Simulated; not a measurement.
# ClFH4Si: reaction (ligand exchange)

Aim: the minimum-energy path and barrier of the reaction (ligand exchange). The ends are relaxed first, then joined by a nudged elastic band. Meant to form: Si1–Cl6, H7–H2; to break: Si1–H2, H7–Cl6. The start is a guess near the saddle point, from which both ends are pulled out.

Method: RKS B3LYP-D4/def2-SVP.

**1. The system as given**

Bond lengths: Si1–H3 1.460 Å, Si1–F4 1.589 Å, Si1–H5 1.459 Å, Si1–Cl6 2.430 Å. Angles: H3–Si1–F4 109.5°, H3–Si1–H5 109.5°, H3–Si1–Cl6 178.9°, F4–Si1–H5 109.5°, F4–Si1–Cl6 69.8°, H5–Si1–Cl6 70.1°.

Coordinates:

```xyz
7

Si    0.0000    0.0000    0.0000
H     0.0000    0.0000    1.8100
H     1.3768    0.0000   -0.4862
F    -0.7489    1.2974   -0.5295
H    -0.6877   -1.1914   -0.4862
Cl   -2.3060    0.0073    0.7662
H    -0.9541    0.0030    1.8716
```

**2. A restrained relaxation towards end A**

Springs on the bonds that form and break draw the guess towards this end; the thresholds are loose.

input.yaml reads:

```yaml
crystal:
  periodic: [false, false, false]
  atoms:
    - { symbol: Si, position_ang: [0.0, 0.0, 0.0] }
    - { symbol: H, position_ang: [0.0, 0.0, 1.81] }
    - { symbol: H, position_ang: [1.3768, 0.0, -0.4862] }
    - { symbol: F, position_ang: [-0.7489, 1.2974, -0.5295] }
    - { symbol: H, position_ang: [-0.6877, -1.1914, -0.4862] }
    - { symbol: Cl, position_ang: [-2.306, 0.0073, 0.7662] }
    - { symbol: H, position_ang: [-0.9541, 0.003, 1.8716] }
basis:
  gaussian: { orbitals: def2-SVP }
hamiltonian:
  xc: b3lyp
  dispersion: d4
relax:
  f_tol: 0.15
  max_steps: 25
  restrain:
    - { distance: [0, 5], at: 3.33, k: 30.0 }
    - { distance: [6, 1], at: 1.86, k: 30.0 }
    - { distance: [0, 1], at: 1.46, k: 30.0 }
    - { distance: [6, 5], at: 1.37, k: 30.0 }
```

Command:

```sh
dft run input.yaml --threads 1 --pin off --max-ram 2048MiB --backend cpu --events-out ev --progress --plain --runs-dir out
```

The program printed:

```text
Warning: RAYON_NUM_THREADS=1 ignored (pool sized by the plan → 1); use --threads N
The last accepted step is kept in <dir> (removed where the run ends without a failure and the disk answers)
Engine: dft, x86_64-unknown-linux-gnu
Functional definition: B3LYP
  parameter a0 = 0.2
  parameter ax = 0.72
  parameter ac = 0.81
  exchange = (1 - a0 - ax)*slater_x + ax*b88_x + a0*exact_x
  correlation = (1 - ac)*vwn_rpa_c + ac*lyp_c
704 factors; integrals over basis functions are off by at most 5.0e-4 eV
mean field evaluation 1: about -23170.8492 eV, gradient 3.3e1 eV
mean field evaluation 2: about -23166.4298 eV, gradient 6.0e1 eV
mean field evaluation 4: about -23172.9515 eV, gradient 8.9e-1 eV
mean field evaluation 8: about -23172.9543 eV, gradient 7.4e-3 eV
mean field -23172.95429199 eV, -851.5903630380 hartree, gradient 3.3e-5 eV, S^2 0.000000; 0 other end points of the search recorded, 0 dependent functions left out
the calculation of the forces begins
reference -23172.95450212 eV, -851.5903707604 hartree; 22, 22 occupied and 48, 48 virtual orbitals, 704 factors
relax step   1: F+E_penalty+E_count = -23173.16417070 eV  Δ(F+E_penalty+E_count) = +0.000e0 eV  max|allowed force component| = 2.722e0 eV/Å  E_restraint = 28.36810820 eV  max|allowed force component, restraints' pulls added| = 3.688e1 eV/Å  Δτ_max = 0.0000 Å  (23 SCF iters, accepted)
  distance Si 0 - Cl 5 = 2.4300 Å
  distance H 6 - H 1 = 0.9561 Å
  distance Si 0 - H 1 = 1.8100 Å
  distance H 6 - Cl 5 = 1.7463 Å
these checks for a lower state are left out or cut short: starts, cluster_reference, orbital_swaps, neighbouring_geometries, increment
705 factors; integrals over basis functions are off by at most 4.3e-4 eV
mean field evaluation 16: about -23173.8958 eV, gradient 9.9e-1 eV
mean field -23173.90120094 eV, -851.6251613000 hartree, gradient 6.9e-5 eV, S^2 0.000000; 0 other end points of the search recorded, 0 dependent functions left out
the calculation of the forces begins
reference -23173.90141242 eV, -851.6251690718 hartree; 22, 22 occupied and 48, 48 virtual orbitals, 705 factors
relax step   2: F+E_penalty+E_count = -23174.09982992 eV  Δ(F+E_penalty+E_count) = -9.357e-1 eV  max|allowed force component| = 3.010e0 eV/Å  E_restraint = 12.77460177 eV  max|allowed force component, restraints' pulls added| = 2.500e1 eV/Å  Δτ_max = 0.1949 Å  (28 SCF iters, accepted)
  distance Si 0 - Cl 5 = 2.6880 Å
  distance H 6 - H 1 = 1.2940 Å
  distance Si 0 - H 1 = 1.7133 Å
  distance H 6 - Cl 5 = 1.6044 Å
these checks for a lower state are left out or cut short: starts, cluster_reference, orbital_swaps, neighbouring_geometries, increment
704 factors; integrals over basis functions are off by at most 1.1e-3 eV
mean field -23174.67265689 eV, -851.6535117835 hartree, gradient 1.4e-5 eV, S^2 0.000000; 0 other end points of the search recorded, 0 dependent functions left out
the calculation of the forces begins
reference -23174.67286966 eV, -851.6535196026 hartree; 22, 22 occupied and 48, 48 virtual orbitals, 704 factors
relax step   3: F+E_penalty+E_count = -23174.86342032 eV  Δ(F+E_penalty+E_count) = -7.636e-1 eV  max|allowed force component| = 5.084e0 eV/Å  E_restraint = 3.81575732 eV  max|allowed force component, restraints' pulls added| = 1.238e1 eV/Å  Δτ_max = 0.1949 Å  (27 SCF iters, accepted)
  distance Si 0 - Cl 5 = 2.9261 Å
  distance H 6 - H 1 = 1.6036 Å
  distance Si 0 - H 1 = 1.5963 Å
  distance H 6 - Cl 5 = 1.4534 Å
these checks for a lower state are left out or cut short: starts, cluster_reference, orbital_swaps, neighbouring_geometries, increment
704 factors; integrals over basis functions are off by at most 8.1e-4 eV
mean field evaluation 32: about -23175.4296 eV, gradient 3.4e-4 eV
mean field -23175.42956624 eV, -851.6813276890 hartree, gradient 6.8e-6 eV, S^2 0.000000; 0 other end points of the search recorded, 0 dependent functions left out
the calculation of the forces begins
reference -23175.42978386 eV, -851.6813356863 hartree; 22, 22 occupied and 48, 48 virtual orbitals, 704 factors
relax step   4: F+E_penalty+E_count = -23175.61243953 eV  Δ(F+E_penalty+E_count) = -7.490e-1 eV  max|allowed force component| = 3.547e0 eV/Å  E_restraint = 0.48347850 eV  max|allowed force component, restraints' pulls added| = 3.995e0 eV/Å  Δτ_max = 0.1949 Å  (28 SCF iters, accepted)
  distance Si 0 - Cl 5 = 3.1582 Å
  distance H 6 - H 1 = 1.8245 Å
  distance Si 0 - H 1 = 1.4975 Å
  distance H 6 - Cl 5 = 1.3641 Å
these checks for a lower state are left out or cut short: starts, cluster_reference, orbital_swaps, neighbouring_geometries, increment
704 factors; integrals over basis functions are off by at most 9.2e-4 eV
mean field -23175.79315699 eV, -851.6946894025 hartree, gradient 1.4e-5 eV, S^2 0.000000; 0 other end points of the search recorded, 0 dependent functions left out
the calculation of the forces begins
reference -23175.79337911 eV, -851.6946975651 hartree; 22, 22 occupied and 48, 48 virtual orbitals, 704 factors
relax step   5: F+E_penalty+E_count = -23175.96769646 eV  Δ(F+E_penalty+E_count) = -3.553e-1 eV  max|allowed force component| = 1.368e0 eV/Å  E_restraint = 0.01797099 eV  max|allowed force component, restraints' pulls added| = 1.149e0 eV/Å  Δτ_max = 0.1947 Å  (28 SCF iters, accepted)
  distance Si 0 - Cl 5 = 3.3179 Å
  distance H 6 - H 1 = 1.8667 Å
  distance Si 0 - H 1 = 1.4786 Å
  distance H 6 - Cl 5 = 1.3443 Å
these checks for a lower state are left out or cut short: starts, cluster_reference, orbital_swaps, neighbouring_geometries, increment
704 factors; integrals over basis functions are off by at most 8.9e-4 eV
mean field -23175.84536693 eV, -851.6966080825 hartree, gradient 2.1e-5 eV, S^2 0.000000; 0 other end points of the search recorded, 0 dependent functions left out
the calculation of the forces begins
reference -23175.84558885 eV, -851.6966162378 hartree; 22, 22 occupied and 48, 48 virtual orbitals, 704 factors
relax step   6: F+E_penalty+E_count = -23176.01579420 eV  Δ(F+E_penalty+E_count) = -4.810e-2 eV  max|allowed force component| = 1.307e0 eV/Å  E_restraint = 0.02096939 eV  max|allowed force component, restraints' pulls added| = 6.891e-1 eV/Å  Δτ_max = 0.1409 Å  (25 SCF iters, accepted)
  distance Si 0 - Cl 5 = 3.3443 Å
  distance H 6 - H 1 = 1.8772 Å
  distance Si 0 - H 1 = 1.4730 Å
  distance H 6 - Cl 5 = 1.3430 Å
these checks for a lower state are left out or cut short: starts, cluster_reference, orbital_swaps, neighbouring_geometries, increment
704 factors; integrals over basis functions are off by at most 8.7e-4 eV
mean field -23175.85378574 eV, -851.6969174681 hartree, gradient 1.5e-5 eV, S^2 0.000000; 0 other end points of the search recorded, 0 dependent functions left out
the calculation of the forces begins
reference -23175.85400890 eV, -851.6969256688 hartree; 22, 22 occupied and 48, 48 virtual orbitals, 704 factors
relax step   7: F+E_penalty+E_count = -23176.02419402 eV  Δ(F+E_penalty+E_count) = -8.400e-3 eV  max|allowed force component| = 1.087e0 eV/Å  E_restraint = 0.02324725 eV  max|allowed force component, restraints' pulls added| = 2.427e-1 eV/Å  Δτ_max = 0.1255 Å  (25 SCF iters, accepted)
  distance Si 0 - Cl 5 = 3.3361 Å
  distance H 6 - H 1 = 1.8639 Å
  distance Si 0 - H 1 = 1.4727 Å
  distance H 6 - Cl 5 = 1.3335 Å
these checks for a lower state are left out or cut short: starts, cluster_reference, orbital_swaps, neighbouring_geometries, increment
704 factors; integrals over basis functions are off by at most 9.0e-4 eV
mean field -23175.86240808 eV, -851.6972343333 hartree, gradient 3.7e-5 eV, S^2 0.000000; 0 other end points of the search recorded, 0 dependent functions left out
the calculation of the forces begins
reference -23175.86263098 eV, -851.6972425246 hartree; 22, 22 occupied and 48, 48 virtual orbitals, 704 factors
relax step   8: F+E_penalty+E_count = -23176.03335097 eV  Δ(F+E_penalty+E_count) = -9.157e-3 eV  max|allowed force component| = 1.060e0 eV/Å  E_restraint = 0.02491023 eV  max|allowed force component, restraints' pulls added| = 1.252e-1 eV/Å  Δτ_max = 0.0907 Å  (22 SCF iters, accepted)
  distance Si 0 - Cl 5 = 3.3368 Å
  distance H 6 - H 1 = 1.8606 Å
  distance Si 0 - H 1 = 1.4715 Å
  distance H 6 - Cl 5 = 1.3315 Å
704 factors; integrals over basis functions are off by at most 9.0e-4 eV
mean field evaluation 64: about -23172.4486 eV, gradient 4.8e1 eV
mean field -23175.86240808 eV, -851.6972343333 hartree, gradient 3.7e-5 eV, S^2 0.000000; 1 other end points of the search recorded, 0 dependent functions left out
the calculation of the forces begins
reference -23175.86263098 eV, -851.6972425246 hartree; 22, 22 occupied and 48, 48 virtual orbitals, 704 factors
Total energy: -23176.03357387 eV, -851.7035245600 hartree
Atom 0 at     0.220799    -0.017041    -0.079712 Å, force     0.200762    -0.003670    -0.413203 eV/Å
Atom 1 at     0.142569    -0.016570     1.389714 Å, force     0.122565    -0.007702     0.355117 eV/Å
Atom 2 at     1.652124     0.022179    -0.480940 Å, force     0.013480    -0.003391    -0.018217 eV/Å
Atom 3 at    -0.491307     1.329990    -0.638549 Å, force    -0.004776     0.025798    -0.024479 eV/Å
Atom 4 at    -0.449436    -1.220627    -0.624380 Å, force    -0.008656    -0.013033    -0.023634 eV/Å
Atom 5 at    -2.782533    -0.024371     1.374243 Å, force     0.736223     0.039836     0.605232 eV/Å
Atom 6 at    -1.612116     0.042739     2.005525 Å, force    -1.059598    -0.037839    -0.480817 eV/Å
Dipole moment:     0.306896    -0.228700     0.202385 e Å
```

Wall time 10 s (1 thread of INTEL XEON PLATINUM 8581C at 2.30GHz (Emerald Rapids), shared host); peak memory 0.15 GiB.

The steps of the relaxation:

```csv
step,energy from step 1 (eV),largest force component (eV/Å)
1,0.0000,2.7217
2,-0.9357,3.0098
3,-1.6992,5.0839
4,-2.4483,3.5473
5,-2.8035,1.3683
6,-2.8516,1.3070
7,-2.8600,1.0871
8,-2.8692,1.0596
```

Step 1 is the start. Energies and forces in the table leave out the springs, which the log lists apart; the run stops on the force with the springs' pull added.

After: Bond lengths: Si1–H2 1.472 Å, Si1–H3 1.487 Å, Si1–F4 1.623 Å, Si1–H5 1.481 Å, Cl6–H7 1.332 Å. Angles: H2–Si1–H3 108.7°, H2–Si1–F4 108.7°, H2–Si1–H5 110.1°, H3–Si1–F4 107.9°, H3–Si1–H5 111.0°, F4–Si1–H5 110.4°.

Pairs that crossed the distance rule for bonds on the way: came closer Si1–H2, Cl6–H7; moved apart Si1–Cl6.

**3. End point A**

It starts where the restrained run ended.

input.yaml reads:

```yaml
crystal:
  periodic: [false, false, false]
  atoms:
    - { symbol: Si, position_ang: [0.220799, -0.017041, -0.079712] }
    - { symbol: H, position_ang: [0.142569, -0.01657, 1.389714] }
    - { symbol: H, position_ang: [1.652124, 0.022179, -0.48094] }
    - { symbol: F, position_ang: [-0.491307, 1.32999, -0.638549] }
    - { symbol: H, position_ang: [-0.449436, -1.220627, -0.62438] }
    - { symbol: Cl, position_ang: [-2.782533, -0.024371, 1.374243] }
    - { symbol: H, position_ang: [-1.612116, 0.042739, 2.005525] }
basis:
  gaussian: { orbitals: def2-SVP }
hamiltonian:
  xc: b3lyp
  dispersion: d4
relax:
  f_tol: 0.03
  max_steps: 50
output:
  orbitals: {}
```

Command:

```sh
dft run input.yaml --threads 1 --pin off --max-ram 2048MiB --backend cpu --events-out ev --progress --plain --runs-dir out
```

The program printed, shortened:

```text
Warning: RAYON_NUM_THREADS=1 ignored (pool sized by the plan → 1); use --threads N
[...]
[... 1 set-up line as earlier in the session ...]
[...]
703 factors; integrals over basis functions are off by at most 6.1e-4 eV
[...]
mean field -23175.86235234 eV, -851.6972322846 hartree, gradient 2.8e-5 eV, S^2 0.000000; 0 other end points of the search recorded, 0 dependent functions left out
[...]
reference -23175.86257785 eV, -851.6972405723 hartree; 22, 22 occupied and 48, 48 virtual orbitals, 703 factors
[...]
Atom 2 at     1.543705     0.307863    -0.818998 Å, force    -0.015689    -0.006338     0.011998 eV/Å
Atom 3 at    -0.605699     1.194427     0.148051 Å, force     0.004250     0.017367    -0.001127 eV/Å
Atom 4 at    -0.402868    -1.171529    -0.740017 Å, force     0.006227     0.002143    -0.002713 eV/Å
Atom 5 at    -2.810744    -0.231464     1.839261 Å, force     0.008288     0.022167    -0.009395 eV/Å
Atom 6 at    -2.185222     0.714172     1.209695 Å, force    -0.014986    -0.027900     0.013380 eV/Å
Dipole moment:     0.368152    -0.056614    -0.193039 e Å
```

Run time: 19 s. Hardware: 1 thread of INTEL XEON PLATINUM 8581C at 2.30GHz (Emerald Rapids), shared host; peak memory 0.15 GiB.

Relaxation path:

```csv
step,energy from step 1 (eV),largest force component (eV/Å)
1,0.0000,1.0597
2,-0.0660,0.6089
3,-0.0766,0.4263
4,-0.0857,0.1744
5,-0.0959,0.2215
6,-0.1090,0.1456
7,-0.1131,0.1002
8x,-0.1073,0.7459
9,-0.1188,0.1337
10,-0.1261,0.1929
11,-0.1372,0.4614
12,-0.1671,0.1370
13,-0.1878,0.7355
14,-0.2096,0.9084
15,-0.2440,0.1477
16,-0.2469,0.0786
17,-0.2490,0.0279
```

Step 1 is the start. 1 step was tried and not accepted (8; marked x where the table lists them).

After: Bond lengths: Si1–H2 1.484 Å, Si1–H3 1.487 Å, Si1–F4 1.645 Å, Si1–H5 1.484 Å, Cl6–H7 1.297 Å. Angles: H2–Si1–H3 110.9°, H2–Si1–F4 108.2°, H2–Si1–H5 111.7°, H3–Si1–F4 106.9°, H3–Si1–H5 110.9°, F4–Si1–H5 108.1°.

**4. Pulling towards end B**

Springs on the bonds that form and break draw the guess towards this end; the thresholds are loose.

input.yaml reads:

```yaml
crystal:
  periodic: [false, false, false]
  atoms:
    - { symbol: Si, position_ang: [0.0, 0.0, 0.0] }
    - { symbol: H, position_ang: [0.0, 0.0, 1.81] }
    - { symbol: H, position_ang: [1.3768, 0.0, -0.4862] }
    - { symbol: F, position_ang: [-0.7489, 1.2974, -0.5295] }
    - { symbol: H, position_ang: [-0.6877, -1.1914, -0.4862] }
    - { symbol: Cl, position_ang: [-2.306, 0.0073, 0.7662] }
    - { symbol: H, position_ang: [-0.9541, 0.003, 1.8716] }
basis:
  gaussian: { orbitals: def2-SVP }
hamiltonian:
  xc: b3lyp
  dispersion: d4
relax:
  f_tol: 0.15
  max_steps: 25
  restrain:
    - { distance: [0, 5], at: 2.13, k: 30.0 }
    - { distance: [6, 1], at: 0.66, k: 30.0 }
    - { distance: [0, 1], at: 2.66, k: 30.0 }
    - { distance: [6, 5], at: 2.57, k: 30.0 }
```

Command:

```sh
dft run input.yaml --threads 1 --pin off --max-ram 2048MiB --backend cpu --events-out ev --progress --plain --runs-dir out
```

The program printed, shortened:

```text
Warning: RAYON_NUM_THREADS=1 ignored (pool sized by the plan → 1); use --threads N
[...]
[... 1 set-up line as earlier in the session ...]
[...]
704 factors; integrals over basis functions are off by at most 5.0e-4 eV
[...]
mean field -23172.95429199 eV, -851.5903630380 hartree, gradient 3.3e-5 eV, S^2 0.000000; 0 other end points of the search recorded, 0 dependent functions left out
[...]
reference -23172.95450212 eV, -851.5903707604 hartree; 22, 22 occupied and 48, 48 virtual orbitals, 704 factors
[...]
relax step  10: F+E_penalty+E_count = -23176.60879917 eV  Δ(F+E_penalty+E_count) = -2.457e-2 eV  max|allowed force component| = 1.452e0 eV/Å  E_restraint = 0.07508761 eV  max|allowed force component, restraints' pulls added| = 3.334e-1 eV/Å  Δτ_max = 0.2000 Å  (27 SCF iters, accepted)
  distance Si 0 - Cl 5 = 2.1055 Å
  distance H 6 - H 1 = 0.7198 Å
  distance Si 0 - H 1 = 2.6841 Å
```

(Continued in part 2 of 3.)
